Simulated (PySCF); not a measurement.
Metal–ligand bonds in Cd(Cl)1–Y. Isolated molecules, 0 K electronic values unless said otherwise. One relaxed conformer stands for each flexible species; it need not be the lowest. Multiplicities are imposed; where one is given, others were not computed. Strings in code marks are SMILES.

All values below come from B3LYP-D3(BJ)/def2-TZVP // r2SCAN-D4/def2-SVP in PySCF. B3LYP has the VWN-RPA correlation part, as in Gaussian. 

A: Y = N(CH3)2
B: Y = F ([Cd(Cl)(F)])
C: Y = OCH3 ([Cd(Cl)(OCH3)])
D: ligand removed as a radical

**Question.** Which member has the lowest mean distance from the central atom to its bonded neighbours?

**Answer.** B (2.096 Å); next is C (2.123 Å).
